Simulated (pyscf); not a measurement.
9 organic steps of one kind (hydrogen shift, closed-shell): barrier in kcal/mol, from the separated reactants or the lowest minimum found. Single points on ωB97X-D3(BJ)/def2-SVP structures (PySCF, gas phase). Correlated levels are frozen-core, on RHF or UHF. ΔMP2 is the change of the MP2 total energy from the triple- to the quadruple-zeta basis. Functionals in def2-TZVP; the last column is CCSD(T)/def2-TZVPP + ΔMP2(QZVPP). Rows were drawn at random from the steps of this kind and element class whose saddle was verified and whose references are stable, among light species with clean single-reference diagnostics.

```csv
step,PBE,r²SCAN,PBE0-D3(BJ),CCSD(T)
cyclic C₄H₇+ (SMILES C[C+]1CC1) → cyclic C₄H₇+ (SMILES [CH2+]C1CC1),16.8,17.8,17.1,14.7
HC≡C–NH₂ → H₂C=C=NH,68.3,72.0,75.8,78.9
H₂C=CH–NH₂ -> H₃C–CH=NH,57.5,61.7,62.7,65.2
H₂C=C=NH → H₃C–C≡N,64.2,67.3,69.5,68.7
H₂C=CH–ClH⁺ → H₃C–CH⁺–Cl,20.1,21.9,23.0,26.0
H₃C–C⁺=CH–CH₃ → H₂C⁺–CH=CH–CH₃,17.5,18.8,18.2,18.1
H₂C=CH–OH → H₃C–CH=O,[?],55.6,56.9,60.6
HC≡C–OH₂⁺ → H₂C=C=OH⁺,[?],36.2,39.2,43.1
H₂C=CH–OH₂⁺ → H₃C–CH=OH⁺,39.9,42.9,43.7,47.9
```

**Question.** Fill in the missing entries.

**Answer.** 
- H₂C=CH–OH → H₃C–CH=O, PBE: 51.5
- HC≡C–OH₂⁺ → H₂C=C=OH⁺, PBE: 33.5

Differences from the last column (kcal/mol): PBE: mean -6.0, median -7.6, mean size 6.4, lower in 8 of 9; r²SCAN: mean -3.2, median -4.1, mean size 4.1, lower in 7 of 9; PBE0-D3(BJ): mean -1.9, median -3.0, mean size 2.6, lower in 6 of 9. PBE is closest for row 6 (0.6 kcal/mol apart) and farthest for row 2 (10.6 kcal/mol). PBE, r²SCAN and M06-2X carry no added dispersion term. The last column is a level with limits of its own. Each barrier is that of the saddle found. The CCSD(T) − MP2 part came from the unnamed code, without density fitting, on the same reference.
